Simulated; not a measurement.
Related cells compared by their volume per atom.

Cell A: BN (wurtzite, P6₃mc), 4 atoms in the cell, k-point mesh 18×18×8 on the run's own vectors.
```yaml
crystal:
  lattice:
    - [2.54117, 0.00000, 0.00000]
    - [-1.27059, 2.20072, 0.00000]
    - [0.00000, 0.00000, 4.20286]
  atoms:
    - { symbol: B, position: [0.66667, 0.33333, 0.99976] }
    - { symbol: B, position: [0.33333, 0.66667, 0.49976] }
    - { symbol: N, position: [0.66667, 0.33333, 0.62524] }
    - { symbol: N, position: [0.33333, 0.66667, 0.12524] }
```

Cell B: BN (P6₃/mmc), 4 atoms in the cell; this is a cell from a database of computed structures that this text hasn't matched to a measured one, k-point mesh 18×18×6 on the run's own vectors.
```
CELL_PARAMETERS angstrom
      2.50515     0.00000     0.00000
     -1.25257     2.16952     0.00000
      0.00000     0.00000     7.09844
ATOMIC_POSITIONS crystal
  B  0.66667 0.33333 0.75000
  B  0.33333 0.66667 0.25000
  N  0.00000 0.00000 0.75000
  N  0.00000 0.00000 0.25000
```

Plane-wave PAW calculations with the program, its PAW set soft_1. Each column's cells are at rest at that level. No structure search was made; lower ones may exist. The meshes named are those of the closing points.

Values (Å³):

```csv
system,PBE+D3(BJ),r2SCAN+D4 (own geometry)
A,5.88,5.86
B,9.64,9.55
```

With PBE+D3(BJ) the value of B exceeds that of A by 3.76 Å³. With r2SCAN+D4 (own geometry) the value of B exceeds that of A by 3.69 Å³.
